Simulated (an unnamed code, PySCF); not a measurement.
Complex: HF (SMILES F) (first 2 atoms) with CH4 (SMILES C); geometry from B3LYP-D3(BJ)/def2-TZVP.
(charge 0, multiplicity 1):
```json
[
 {"atom": "F", "x (Å)": "-0.3093", "y (Å)": "-0.0240", "z (Å)": "-0.3173"},
 {"atom": "H", "x (Å)": "-0.2490", "y (Å)": "-0.0113", "z (Å)": "0.6076"},
 {"atom": "C", "x (Å)": "-0.0413", "y (Å)": "-0.0322", "z (Å)": "2.8911"},
 {"atom": "H", "x (Å)": "-0.2445", "y (Å)": "0.9842", "z (Å)": "2.5513"},
 {"atom": "H", "x (Å)": "0.0362", "y (Å)": "-0.0256", "z (Å)": "3.9767"},
 {"atom": "H", "x (Å)": "-0.8561", "y (Å)": "-0.6979", "z (Å)": "2.6042"},
 {"atom": "H", "x (Å)": "0.9016", "y (Å)": "-0.3884", "z (Å)": "2.4751"}
]
```

Interaction energies are E(AB) − E(A) − E(B) at the monomers' geometry in the complex; basis-set methods are counterpoise corrected.

Frozen-core correlation. CBS(a, b) extrapolates the correlation energy as X⁻³ and adds the Hartree–Fock energy of set b.

The values were computed with the unnamed code; PySCF for the dispersion terms. Each number belongs to the level named beside it.

PBE/def2-TZVPPD gives -73.4 meV for the interaction energy.

Q: Where do these levels fall relative to PBE: PBE-D3(BJ)/def2-TZVPPD, r2SCAN/def2-TZVPPD, B3LYP/def2-TZVPPD, wB97M-V/def2-TZVPPD, B2PLYP/def2-TZVPPD, MP2/CBS(aug-cc-pVTZ, aug-cc-pVQZ), MP2/CBS(aug-cc-pVTZ, aug-cc-pVQZ) + ΔCCSD(T)/aug-cc-pVTZ.

A: PBE-D3(BJ)/def2-TZVPPD -21.0; r2SCAN/def2-TZVPPD -14.1; B3LYP/def2-TZVPPD 29.8; wB97M-V/def2-TZVPPD -1.3; B2PLYP/def2-TZVPPD 19.6; MP2/CBS(aug-cc-pVTZ, aug-cc-pVQZ) 1.6; MP2/CBS(aug-cc-pVTZ, aug-cc-pVQZ) + ΔCCSD(T)/aug-cc-pVTZ -0.8 meV. 3 of 7 lie above PBE; the widest gap is to B3LYP/def2-TZVPPD.
